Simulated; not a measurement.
Results of G0W0@HSE06 (hard PAW, contour deformation) for 1T (CdI2-type) SnSe2.

The same calculation (at the measured cell, 25.743 Å³/atom) with different numerical settings; throughout: k mesh 3×3×2:

| run | response cutoff (eV) | empty bands | quasiparticle gap on the mesh (eV) | quasiparticle gap at Γ (eV) | rough time |
|---|---|---|---|---|---|
| 1 | 100 | 322 | 1.931 | 2.007 | 10 core-min |
| 2 | 150 | 592 | 1.975 | 2.014 | 30 core-min |
| 3 | 200 | 911 | 1.988 | 2.010 | 60 core-min |
| 4 | 250 | 1273 | 1.995 | 2.007 | 90 core-min |
| 5 | 300 | 1674 | 2.001 | 2.006 | 3 core-h |

In the column quasiparticle gap on the mesh (eV) the first row differs from the last by -0.070 and the next to last by -0.006.

The last row is no converged limit: other settings stay fixed. Above all, the 3×3×2 mesh leaves out the L point, where bulk SnSe2 has its conduction-band minimum, so the gap on the mesh is well above the material's indirect gap; the rows show only how it moves with the response cutoff and the empty bands.

Spin–orbit coupling is not included.

Note: filled d or f shells below the valence bands can shift G0W0 gaps through exchange with them, which wasn't tested here. Note: GW on a hybrid start was not checked against another program.
